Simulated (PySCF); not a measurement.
# CCSD(T)/STO-6G run of BH3F− (SMILES [BH3-]F)

What is the energy change on altering one bond length of BH3F− at CCSD(T)/STO-6G? 

The calculation is run with PySCF 2.14.0.

11 further runs of the same task are left out: 3 that didn't finish, 8 set aside as unsound or not needed.

### Step 1. The molecule

BH3F− has 5 atoms, charge -1, and is taken as a singlet. SMILES: `[BH3-]F`. Geometry: relaxed at GFN2-xTB.

Bond lengths: B1–F2 1.447 Å, B1–H3 1.227 Å, B1–H4 1.228 Å, B1–H5 1.228 Å. Angles: F2–B1–H3 108.4°, F2–B1–H4 108.4°, F2–B1–H5 108.4°, H3–B1–H4 110.7°, H3–B1–H5 110.5°, H4–B1–H5 110.5°.

### Step 2. The energy at CCSD(T)/STO-6G

calc.py

```python
from pyscf import gto, scf, cc

molecule = gto.M(
    atom='''
B     -0.067558     0.055331    -0.064043
F      1.616755    -1.356653     1.562747
H     -2.016980     0.499285     1.111348
H     -0.518843    -1.230760    -1.941769
H      0.986607     2.032778    -0.668283
''',
    max_memory=1860,
    basis='sto-6g',
    charge=-1,
    verbose=4,
    spin=0,
    unit='bohr',
)

mf = scf.RHF(molecule)
mf.conv_tol = 1e-10
mf.kernel()
if not mf.converged:
    mf = mf.newton().run(mf.mo_coeff, mf.mo_occ)

mycc = cc.CCSD(mf, frozen=2)
mycc.kernel()
e_t = mycc.ccsd_t()
etot = mycc.e_tot + e_t
print('E = %.10f Eh' % etot)
```

On the command line:

```console
$ OMP_NUM_THREADS=1 python calc.py
```

What it wrote:

```text
PySCF version 2.14.0

[... 53 lines left out ...]
converged SCF energy = -125.235840753357
[... 1 line left out ...]
******** <class 'pyscf.cc.ccsd.CCSD'> ********
CC2 = 0
CCSD nocc = 7, nmo = 11
frozen orbitals 2
max_cycle = 50
direct = 0
conv_tol = 1e-07
conv_tol_normt = 1e-05
diis_space = 6
diis_start_cycle = 0
diis_start_energy_diff = 1e+09
Init t2, MP2 energy = -125.290257812409  E_corr(MP2) -0.0544170590521794
Init E_corr(CCSD) = -0.0544170590521921
cycle = 1  E_corr(CCSD) = -0.0676839438492069  dE = -0.0132668848  norm(t1,t2) = 0.0372296
cycle = 2  E_corr(CCSD) = -0.0725420469791033  dE = -0.00485810313  norm(t1,t2) = 0.0133629
cycle = 3  E_corr(CCSD) = -0.0749473382215374  dE = -0.00240529124  norm(t1,t2) = 0.00502441
cycle = 4  E_corr(CCSD) = -0.0751279117863079  dE = -0.000180573565  norm(t1,t2) = 0.000936186
cycle = 5  E_corr(CCSD) = -0.0751251594591142  dE = 2.75232719e-06  norm(t1,t2) = 0.000334149
cycle = 6  E_corr(CCSD) = -0.0751272896439108  dE = -2.1301848e-06  norm(t1,t2) = 3.51022e-05
cycle = 7  E_corr(CCSD) = -0.075127529303  dE = -2.39659089e-07  norm(t1,t2) = 1.03432e-05
cycle = 8  E_corr(CCSD) = -0.0751274900340851  dE = 3.92689149e-08  norm(t1,t2) = 2.14294e-06
CCSD converged
E(CCSD) = -125.3109682433909  E_corr = -0.0751274900340851
CCSD(T) correction = -0.000996326144497889
E = -125.3119645695 Eh
```

Wall time 0.85 s (1 thread of Arm Neoverse V1, shared host); peak memory 0.1 GiB.

### Step 3. The distorted shape at the same level

job.py

```python
from pyscf import gto, cc

mol = gto.M(
    atom=[
    ('B', (-0.147312, -0.179993, 0.030057)),
    ('F', (0.743988, -0.927183, 0.890917)),
    ('H', (-1.178902, 0.054937, 0.652047)),
    ('H', (-0.386122, -0.860563, -0.963593)),
    ('H', (0.522090, 1.075700, -0.353640)),
],
    verbose=3,
    basis='sto-6g',
    max_memory=1860,
    spin=0,
    charge=-1,
)

calc0 = mol.RHF()
calc0.conv_tol = 1e-10
calc0.kernel()
if not calc0.converged:
    calc0 = calc0.newton().run(calc0.mo_coeff, calc0.mo_occ)

mycc = cc.CCSD(calc0, frozen=2)
mycc.kernel()
e_t = mycc.ccsd_t()
energy = mycc.e_tot + e_t
print(f'total energy: {energy:.8f} hartree')
```

On the command line:

```console
$ OMP_NUM_THREADS=1 python job.py
```

What it wrote:

```text
converged SCF energy = -125.205524853535
E(CCSD) = -125.2887413070112  E_corr = -0.0832164534765515
CCSD(T) correction = -0.0012663830455872
total energy: -125.29000769 hartree
```

Wall time 0.97 s (1 thread of Arm Neoverse V1, shared host); peak memory 0.12 GiB.

### Step 4. What came out

At CCSD(T)/STO-6G, 2 core orbitals frozen:

```
                                                              quantity          value
                                             first shape: total energy  -125.31196 Eh
                      first shape: HOMO energy (Hartree–Fock orbitals)       -1.05 eV
                      first shape: LUMO energy (Hartree–Fock orbitals)       26.30 eV
    first shape: HOMO–LUMO gap (to an unbound level, set by the basis)       27.35 eV
              first shape: correlation energy (2 core orbitals frozen)      -76.1 mEh
                                           first shape: (T) correction      -1.00 mEh
                                            first shape: T1 diagnostic          0.007
                                         distorted shape: total energy  -125.29001 Eh
                  distorted shape: HOMO energy (Hartree–Fock orbitals)       -0.69 eV
                  distorted shape: LUMO energy (Hartree–Fock orbitals)       23.40 eV
distorted shape: HOMO–LUMO gap (to an unbound level, set by the basis)       24.08 eV
          distorted shape: correlation energy (2 core orbitals frozen)      -84.5 mEh
                                       distorted shape: (T) correction      -1.27 mEh
                                        distorted shape: T1 diagnostic          0.008
     energy change with the B1–H5 bond stretched from 1.228 to 1.474 Å       0.597 eV
```

In words: With the B1–H5 bond stretched from 1.228 to 1.474 Å the energy rises by 0.60 eV (57.6 kJ/mol). The first shape isn't relaxed at this level, so the change isn't measured from a minimum. The minimal basis adds a large error of its own. The triples (first shape) make up 1.3 % of the correlation energy. Mulliken charges (distorted shape) of the mean-field density run from -0.36 on F2 to +0.11 on B1; they depend strongly on the basis. The triples (distorted shape) make up 1.5 % of the correlation energy.
